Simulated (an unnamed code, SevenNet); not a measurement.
Voigt–Reuss–Hill shear modulus (GPa) of 22 halides, computed with the machine-learned potential SevenNet-0 (trained on PBE and PBE+U data) and with PBE (unnamed code, PAW). The set holds measured phases with no doubt noted on the run or the magnetic state but for the caveats below. 4 more of the class have both values but aren't in it, for one of these reasons: built or high-temperature cells, doubts on the run or the magnetic state, unlike cells, values of zero, layered or molecular crystals. Solids without a value at one level (not run, failed, or a magnetic order lost), or held back for tests, aren't counted.

All rows, in order of the shift (worked out from unrounded values):

```
solid                               SevenNet-0   PBE  shift (%)
----------------------------------  ----------  ----  ---------
fluorite SrCl2                            14.9  13.2      -11.6
zinc-blende CuCl                          12.2  11.0      -10.2
rock-salt LiCl                            22.3  20.3       -9.2
cubic perovskite KMgF3                    43.3  42.6       -1.5
cubic perovskite KZnF3                    32.2  32.8       +2.0
rock-salt NaCl                            13.9  14.3       +2.8
rock-salt NaI                             8.07  8.37       +3.7
rock-salt NaF                             28.2  29.5       +4.6
rock-salt RbCl                            7.20  7.66       +6.3
zinc-blende CuI                           13.0  15.2      +17.2
rock-salt KBr                             6.28  7.51      +19.6
zinc-blende AgI (metastable phase)        5.08  6.20        +22
rock-salt AgBr                            6.85  8.57        +25
rock-salt KF                              13.3  16.6        +25
rock-salt KCl                             7.07  9.22        +30
fluorite CdF2                             19.5  26.4        +36
rock-salt LiF                             33.6  46.1        +37
rock-salt LiBr                            11.6  16.0        +39
CsCl-type TlCl                            5.14  7.76        +51
CsCl-type TlBr                            4.78  7.36        +54
rock-salt KI                              3.05  5.67        +86
rock-salt AgCl                            2.32  6.86       +196
```

The shift from SevenNet-0 to PBE has a median of +21 %, and eight in ten lie between -8.5 % and +53 %; PBE is the larger in 18 of 22. Each level is at its own cell, so the shift holds the change of volume too.

The unnamed code's runs of these crystals have no spin polarisation.

Spin–orbit coupling is left out, also for the solids with elements from indium on (rock-salt KI, zinc-blende CuI, zinc-blende AgI, CsCl-type TlBr, rock-salt NaI, CsCl-type TlCl); its size isn't shown.

Each level is taken at its own relaxed cell. The unnamed code's density-functional and Hartree–Fock values are scalar-relativistic unless marked +SOC, with PAW data made under PBE.
